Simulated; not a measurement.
CaCO3 (R-3c, No. 167), relaxed (plane waves) with several semilocal functionals. Each gives its own volume and its own bulk modulus:

```tsv
level	V0 (Å³/atom)	bulk modulus (GPa)	ln V0	ln B0
LDA	11.604	86.93	2.4513	4.4651
PBEsol	12.153	76.59	2.4976	4.3385
PBE	12.671	70.48	2.5393	4.2553
```

Task: Fit a straight line to ln B0 against ln V0. What does it predict for r²SCAN, whose volume is 12.259 Å³/atom?

Result: With x = ln V0 and y = ln B0: means 2.49607 and 4.35297; Σ(Δx Δy) = -0.009264, Σ(Δx²) = 0.003876, so the slope is -2.39. At x = 2.5063 the line gives y = 4.35297 + (-2.39) × (2.5063 − 2.49607) = 4.3285, or 75.83 GPa. The run with r²SCAN gives 79.15 GPa, +4.4 % from the line. The rows used scatter about it by up to 1.1 %, while the largest value lies 23 % above the smallest. For comparison, PBE's own equation of state has B′ = 4.5, the slope −d ln B/d ln V at a fixed functional; the two needn't agree, since functionals also differ at one volume.

The program's density-functional and Hartree–Fock values are scalar-relativistic unless marked +SOC, with PAW data made under PBE.

The program is a quantum-chemistry and plane-wave code.
